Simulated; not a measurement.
C4H3Cl can be A, `C=C1C=C1Cl`, or B, `ClC=C1C=C1`.

Program: an electronic-structure code. Geometries: PBE0-D4/def2-TZVP. ΔE: electronic, gas phase. CCSD(T)/CBS adds triple-zeta CCSD(T) − MP2 to the extrapolated MP2 energy (def2 sets, frozen cores). Functionals use def2-TZVPP.

Which isomer does CCSD(T)/CBS put lower? Give the gap. (Best estimate.)

Computed: B, by 1.6 kJ/mol. So small a gap doesn't settle the order.

Give E(B) − E(A) in kJ/mol with MP2/def2-TZVPP, CCSD(T)/def2-SVP, CCSD(T)/def2-TZVPP, r2SCAN-D4, HF/def2-TZVPP, LDA (SPW92), ωB97M-V. (Best estimate.)

Computed: MP2/def2-TZVPP 3.8, CCSD(T)/def2-SVP 3.1, CCSD(T)/def2-TZVPP 1.2, r2SCAN-D4 5.1, HF/def2-TZVPP -7.2, LDA (SPW92) 7.0, ωB97M-V -1.9. The order is the other way round with MP2/def2-TZVPP, CCSD(T)/def2-SVP, CCSD(T)/def2-TZVPP, r2SCAN-D4, LDA (SPW92).

Does the order hold for the free energy at 298.15 K (harmonic terms from PBE0-D4)? (Best estimate.)

The program gave: Too close to call: G(B) − G(A) = -1.9 kJ/mol.

Largest T1 diagnostic: 0.012.

From r2SCAN to r2SCAN0 (25 % exact exchange), in def2-TZVPP and without D4, E(B) − E(A) moves by −3.2 kJ/mol. In def2-TZVPP, CCSD(T) changes the Hartree–Fock value by +8.5 kJ/mol (the triples alone add +1.9 kJ/mol) and MP2 changes it by +11.0 kJ/mol.

Wall-clock times of runs on species here (8 atoms): PBE0-D4/def2-TZVPP single point (2 runs), 2.6 to 3.3 s each; PBE0-D4/def2-TZVP vibrational analysis (2 runs), 2 to 2.4 min each. They ran on 2 threads of Arm Neoverse V1 or Arm Neoverse V2. The hosts were shared with other jobs. The program was a development build.
